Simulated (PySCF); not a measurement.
# H2O: NMR shifts at several levels of theory

Aim: compute the NMR shifts of H2O (`O`) at several levels, and see how far they spread and what each costs.

The runs use PySCF 2.14.0, with density-fitted response routines of our own; the level of theory stands in each step. All values are computed, except where a source is named. Atoms count from 0, in the outputs and in this text.

**1. The molecule as given**

3 atoms, charge 0, multiplicity 1; geometry from: GFN2-xTB.

Bonds of the start (Å): O0–H1 0.96, O0–H2 0.96.

**2. Nuclear shieldings: X3LYP/6-311+G(2d,p)**

Job settings and geometry (Å):

```
{"job": {"kind": "nmr", "xc": "X3LYP", "basis": "6-311+G(2d,p)", "pop": false}, "charge": 0, "multiplicity": 1}
O      0.004291     0.378521    -0.002555
H     -0.768585    -0.189524    -0.011120
H      0.775774    -0.191535     0.001121
```

Level: GIAO X3LYP/6-311+G(2d,p) NMR shielding, non-relativistic, gas phase.

Run with:

```bash
$ OMP_NUM_THREADS=1 python probes_run.py task.json out
```

The driver reads the jobs from task.json and runs them one after another.

The program printed:

```text
coarse grid: 2328 points
cycle   1  E = -76.3400755147  dE =  1.528e-02  |g| = 7.002e-01  |ddm| = 9.047e-01
cycle   2  E = -76.1795498480  dE =  1.605e-01  |g| = 1.165e+00  |ddm| = 8.773e-01
cycle   3  E = -76.4269141823  dE = -2.474e-01  |g| = 3.998e-02  |ddm| = 5.868e-01
cycle   4  E = -76.4272203012  dE = -3.061e-04  |g| = 6.832e-03  |ddm| = 2.013e-02
cycle   5  E = -76.4272266881  dE = -6.387e-06  |g| = 9.406e-04  |ddm| = 2.739e-03
final grid: 21952 points
cycle   6  E = -76.4297314042  dE = -1.760e-05  |g| = 1.181e-03  |ddm| = 6.183e-03
cycle   7  E = -76.4297315168  dE = -1.126e-07  |g| = 4.579e-04  |ddm| = 5.518e-04
cycle   8  E = -76.4297315215  dE = -4.621e-09  |g| = 4.166e-04  |ddm| = 3.374e-04
cycle   9  E = -76.4297315498  dE = -2.830e-08  |g| = 4.292e-05  |ddm| = 1.892e-04
cycle  10  E = -76.4297315501  dE = -3.112e-10  |g| = 3.129e-06  |ddm| = 1.981e-05
converged SCF energy = -76.4297315501

GIAO shielding tensors (ppm)
atom      isotropic    diamagn.    paramagn.     s11        s22        s33       span
  0 O      325.815     383.981     -58.166    298.318    319.206    359.920     61.602
  1 H       31.602      30.454       1.149     24.644     26.168     43.995     19.351
  2 H       31.601      30.451       1.150     24.643     26.167     43.993     19.350
```

It took 0.3 s on 1 thread, shared host.

The references, computed at this level on geometries of the same kind, shield at (ppm): ¹H TMS 32.13, ¹⁷O H2O 325.8. Their shielding less the atom's gives the shift. The references are single molecules in the gas phase, so shifts against H2O, NH3, PH3, H3PO4 or CFCl3 are not on the usual liquid scales and can be off by tens of ppm. This molecule is itself the reference for ¹⁷O, where its shift is zero by definition. Atoms listed in one row are averaged.

| atoms | environment | σ (ppm) | δ (ppm) |
| --- | --- | --- | --- |
| H1, H2 | hydrogen on an oxygen | 31.60 | 0.53 |
| O0 | oxygen bonded to 2 H | 325.8 | 0.0 |

**3. Shielding tensors: PW91/6-311+G(2d,p)**

Job settings and geometry (Å):

```
{"job": {"kind": "nmr", "xc": "PW91", "basis": "6-311+G(2d,p)", "pop": false}, "charge": 0, "multiplicity": 1}
O      0.004291     0.378521    -0.002555
H     -0.768585    -0.189524    -0.011120
H      0.775774    -0.191535     0.001121
```

Level: GIAO PW91/6-311+G(2d,p) NMR shielding, non-relativistic, gas phase.

The program printed:

```text
coarse grid: 2328 points
cycle   1  E = -76.3142706951  dE =  6.888e-02  |g| = 7.989e-01  |ddm| = 9.127e-01
cycle   2  E = -75.8419238234  dE =  4.723e-01  |g| = 1.721e+00  |ddm| = 1.330e+00
cycle   3  E = -76.4264529478  dE = -5.845e-01  |g| = 6.945e-02  |ddm| = 1.055e+00
cycle   4  E = -76.4275310507  dE = -1.078e-03  |g| = 1.378e-02  |ddm| = 5.213e-02
cycle   5  E = -76.4275611136  dE = -3.006e-05  |g| = 2.428e-03  |ddm| = 5.404e-03
cycle   6  E = -76.4275622743  dE = -1.161e-06  |g| = 4.774e-05  |ddm| = 1.527e-03
final grid: 21952 points
cycle   7  E = -76.4311914490  dE = -3.218e-05  |g| = 2.365e-03  |ddm| = 2.153e-02
cycle   8  E = -76.4311913718  dE =  7.716e-08  |g| = 1.939e-03  |ddm| = 1.708e-03
cycle   9  E = -76.4311916970  dE = -3.252e-07  |g| = 1.272e-03  |ddm| = 1.403e-03
cycle  10  E = -76.4311919756  dE = -2.786e-07  |g| = 4.441e-05  |ddm| = 5.550e-04
cycle  11  E = -76.4311919759  dE = -2.891e-10  |g| = 5.200e-06  |ddm| = 1.853e-05
converged SCF energy = -76.4311919759

GIAO shielding tensors (ppm)
atom      isotropic    diamagn.    paramagn.     s11        s22        s33       span
  0 O      326.744     384.075     -57.331    298.234    321.986    360.013     61.779
  1 H       31.768      30.579       1.188     24.880     26.409     44.014     19.134
  2 H       31.767      30.577       1.190     24.879     26.408     44.012     19.132
```

Run time: 0.4 s. Hardware: 1 thread, shared host.

Key values: δ O0 0.0, H1 0.17 ppm (means over like atoms).

**4. Shielding tensors: HF/def2-SVP**

Job settings and geometry (Å):

```
{"job": {"kind": "nmr", "xc": "HF", "basis": "def2-SVP", "pop": false}, "charge": 0, "multiplicity": 1}
O      0.004291     0.378521    -0.002555
H     -0.768585    -0.189524    -0.011120
H      0.775774    -0.191535     0.001121
```

Level: GIAO HF/def2-SVP NMR shielding, non-relativistic, gas phase.

The program printed:

```text
final grid: 21952 points
cycle   1  E = -75.9226905125  dE = -1.483e-01  |g| = 4.431e-01  |ddm| = 1.323e+00
cycle   2  E = -75.9518229754  dE = -2.913e-02  |g| = 2.237e-01  |ddm| = 4.000e-01
cycle   3  E = -75.9604951923  dE = -8.672e-03  |g| = 2.524e-02  |ddm| = 1.434e-01
cycle   4  E = -75.9606695151  dE = -1.743e-04  |g| = 5.728e-03  |ddm| = 1.906e-02
cycle   5  E = -75.9606826969  dE = -1.318e-05  |g| = 9.344e-04  |ddm| = 6.457e-03
cycle   6  E = -75.9606831321  dE = -4.351e-07  |g| = 1.499e-04  |ddm| = 1.317e-03
cycle   7  E = -75.9606831441  dE = -1.205e-08  |g| = 1.515e-05  |ddm| = 2.635e-04
cycle   8  E = -75.9606831443  dE = -1.264e-10  |g| = 3.609e-06  |ddm| = 2.573e-05
converged SCF energy = -75.9606831443

GIAO shielding tensors (ppm)
atom      isotropic    diamagn.    paramagn.     s11        s22        s33       span
  0 O      346.693     380.007     -33.315    325.574    342.672    371.832     46.258
  1 H       30.963      31.086      -0.123     23.586     24.963     44.339     20.752
  2 H       30.961      31.081      -0.120     23.586     24.962     44.336     20.751
```

Run time: 0.1 s. Hardware: 1 thread, shared host.

In short: δ O0 0.0, H1 1.37 ppm (means over like atoms).

**5. Shielding tensors: LDA/def2-SVP**

Job settings and geometry (Å):

```
{"job": {"kind": "nmr", "xc": "LDA", "basis": "def2-SVP", "pop": false}, "charge": 0, "multiplicity": 1}
O      0.004291     0.378521    -0.002555
H     -0.768585    -0.189524    -0.011120
H      0.775774    -0.191535     0.001121
```

Level: GIAO LDA/def2-SVP NMR shielding, non-relativistic, gas phase.

The program printed:

```text
coarse grid: 2328 points
cycle   1  E = -75.6685296288  dE =  6.854e-02  |g| = 7.798e-01  |ddm| = 1.404e+00
cycle   2  E = -75.4299591039  dE =  2.386e-01  |g| = 1.353e+00  |ddm| = 1.437e+00
cycle   3  E = -75.7799434551  dE = -3.500e-01  |g| = 3.530e-02  |ddm| = 1.016e+00
cycle   4  E = -75.7802040658  dE = -2.606e-04  |g| = 7.023e-03  |ddm| = 2.797e-02
cycle   5  E = -75.7802116937  dE = -7.628e-06  |g| = 9.470e-04  |ddm| = 3.529e-03
final grid: 21952 points
cycle   6  E = -75.7950150992  dE = -9.325e-06  |g| = 2.350e-03  |ddm| = 8.105e-03
cycle   7  E = -75.7950133350  dE =  1.764e-06  |g| = 3.985e-03  |ddm| = 3.794e-03
cycle   8  E = -75.7950161712  dE = -2.836e-06  |g| = 1.145e-04  |ddm| = 2.457e-03
cycle   9  E = -75.7950161741  dE = -2.894e-09  |g| = 5.700e-06  |ddm| = 1.194e-04
cycle  10  E = -75.7950161741  dE = -5.528e-12  |g| = 1.024e-06  |ddm| = 3.075e-06
converged SCF energy = -75.7950161741

GIAO shielding tensors (ppm)
atom      isotropic    diamagn.    paramagn.     s11        s22        s33       span
  0 O      350.985     379.416     -28.430    328.665    354.405    369.886     41.220
  1 H       31.223      30.949       0.274     24.098     25.653     43.918     19.821
  2 H       31.222      30.944       0.278     24.097     25.652     43.916     19.819
```

It took 0.2 s on 1 thread, shared host.

Key values: δ O0 0.0, H1 0.09 ppm (means over like atoms).

**6. Nuclear shieldings: PBE/def2-SVP**

Job settings and geometry (Å):

```
{"job": {"kind": "nmr", "xc": "PBE", "basis": "def2-SVP", "pop": false}, "charge": 0, "multiplicity": 1}
O      0.004291     0.378521    -0.002555
H     -0.768585    -0.189524    -0.011120
H      0.775774    -0.191535     0.001121
```

Level: GIAO PBE/def2-SVP NMR shielding, non-relativistic, gas phase.

The program printed:

```text
coarse grid: 2328 points
cycle   1  E = -76.1439533929  dE =  6.680e-02  |g| = 7.673e-01  |ddm| = 1.419e+00
cycle   2  E = -75.9221677190  dE =  2.218e-01  |g| = 1.307e+00  |ddm| = 1.446e+00
cycle   3  E = -76.2521140899  dE = -3.299e-01  |g| = 3.526e-02  |ddm| = 1.022e+00
cycle   4  E = -76.2523777194  dE = -2.636e-04  |g| = 6.541e-03  |ddm| = 2.830e-02
cycle   5  E = -76.2523843900  dE = -6.671e-06  |g| = 9.112e-04  |ddm| = 3.290e-03
final grid: 21952 points
cycle   6  E = -76.2716975312  dE = -1.168e-05  |g| = 4.173e-03  |ddm| = 1.137e-02
cycle   7  E = -76.2716923490  dE =  5.182e-06  |g| = 6.776e-03  |ddm| = 6.984e-03
cycle   8  E = -76.2717005302  dE = -8.181e-06  |g| = 2.308e-04  |ddm| = 4.373e-03
cycle   9  E = -76.2717005415  dE = -1.123e-08  |g| = 8.119e-06  |ddm| = 1.737e-04
cycle  10  E = -76.2717005415  dE = -1.181e-11  |g| = 1.173e-06  |ddm| = 5.848e-06
converged SCF energy = -76.2717005415

GIAO shielding tensors (ppm)
atom      isotropic    diamagn.    paramagn.     s11        s22        s33       span
  0 O      342.935     378.461     -35.526    319.341    346.438    363.025     43.684
  1 H       31.709      31.386       0.323     24.733     26.475     43.919     19.186
  2 H       31.708      31.382       0.326     24.732     26.475     43.917     19.185
```

Run time: 0.2 s. Hardware: 1 thread, shared host.

This run: δ O0 0.0, H1 -0.03 ppm (means over like atoms).

**7. Nuclear shieldings: BLYP/def2-SVP**

Job settings and geometry (Å):

```
{"job": {"kind": "nmr", "xc": "BLYP", "basis": "def2-SVP", "pop": false}, "charge": 0, "multiplicity": 1}
O      0.004291     0.378521    -0.002555
H     -0.768585    -0.189524    -0.011120
H      0.775774    -0.191535     0.001121
```

With the program's defaults for keys left out, this is: GIAO BLYP/def2-SVP NMR shielding, non-relativistic, gas phase.

The program printed:

```text
coarse grid: 2328 points
cycle   1  E = -76.1961023915  dE =  8.207e-02  |g| = 8.077e-01  |ddm| = 1.430e+00
cycle   2  E = -75.9220524182  dE =  2.740e-01  |g| = 1.419e+00  |ddm| = 1.605e+00
cycle   3  E = -76.3156494264  dE = -3.936e-01  |g| = 3.815e-02  |ddm| = 1.168e+00
cycle   4  E = -76.3159693323  dE = -3.199e-04  |g| = 7.280e-03  |ddm| = 3.413e-02
cycle   5  E = -76.3159777074  dE = -8.375e-06  |g| = 9.711e-04  |ddm| = 3.572e-03
final grid: 21952 points
cycle   6  E = -76.3362353784  dE = -1.208e-05  |g| = 9.952e-04  |ddm| = 9.553e-03
cycle   7  E = -76.3362353624  dE =  1.601e-08  |g| = 1.196e-03  |ddm| = 1.531e-03
cycle   8  E = -76.3362356134  dE = -2.510e-07  |g| = 3.018e-04  |ddm| = 9.353e-04
cycle   9  E = -76.3362356291  dE = -1.573e-08  |g| = 7.707e-06  |ddm| = 2.049e-04
cycle  10  E = -76.3362356291  dE = -1.067e-11  |g| = 7.913e-07  |ddm| = 5.364e-06
converged SCF energy = -76.3362356291

GIAO shielding tensors (ppm)
atom      isotropic    diamagn.    paramagn.     s11        s22        s33       span
  0 O      341.880     378.132     -36.252    318.376    346.389    360.875     42.499
  1 H       31.763      31.379       0.383     24.844     26.645     43.799     18.955
  2 H       31.762      31.375       0.387     24.843     26.645     43.797     18.954
```

Run time: 0.2 s. Hardware: 1 thread, shared host.

Key values: δ O0 0.0, H1 0.04 ppm (means over like atoms).

(Continued in part 2 of 2.)
